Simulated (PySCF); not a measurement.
Gas-phase reaction: HBO₂ + C₃H₄ (propyne) + C₄H₈ (1-butene) → B(CH₃)₃ + 2 CH₂CO (ketene)

Energies from PySCF, thermal terms from the rigid-rotor harmonic-oscillator model, ideal gas at 1 bar. † marks an energy on the PBE0/def2-TZVP geometry and frequencies; other levels use their own. MP2 freezes the core. All species are closed-shell singlets. MP2 isn't extrapolated to the basis-set limit.

MP2/def2-SVP† gives ΔH°(298 K) = 157 kJ.

Task: What do PBE/def2-SVP, ωB97X-V/def2-TZVP†, PBE0/def2-SVP† give?

Result: PBE/def2-SVP: 81 kJ; ωB97X-V/def2-TZVP†: 103 kJ; PBE0/def2-SVP†: 99 kJ. For scale, ΔH°(298 K) is 157 kJ at this level, 113 kJ at ωB97M-V/def2-TZVP†, and runs from 79 to 157 kJ over the 18 levels computed.
